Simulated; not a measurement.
For 1T (CdI2-type) HfTe2, PBE+SOC (PAW) gives:

```
Quantity                         Result
------------------------------  -------
equilibrium lattice constant a  3.971 Å
c axis length                   7.165 Å
```

Q: What does PBE0 (plane waves, PAW) give for the same quantities?

A: 
- lattice constant a: 4.004 Å (goes up by 0.8 %)
- lattice parameter c: 7.122 Å (drops by 0.6 %)

Changes are worked out from the printed values.

Unless a cell is named, each level is at its own relaxed cell (PBE+SOC 32.62, PBE0 32.96 Å³/atom). The PBE0 cell keeps a pressure of 0.02 GPa, and a fit of the pressure puts its equilibrium volume at 33.21 Å³/atom. Since the layers are soft along c, the small drop in c is uncertain.

Levels without +SOC leave out spin–orbit coupling, which shifts energies and cells of such heavy elements.

Caveats: the cell comes from a level without a dispersion term, which matters for the spacing of layers, chains or molecules (PBE+SOC, PBE0); the relaxation could not lower the start's symmetry, so the cell can be a saddle point above a distorted one (PBE+SOC, PBE0). The program's density-functional and Hartree–Fock values are scalar-relativistic unless marked +SOC, with PAW data made under PBE.
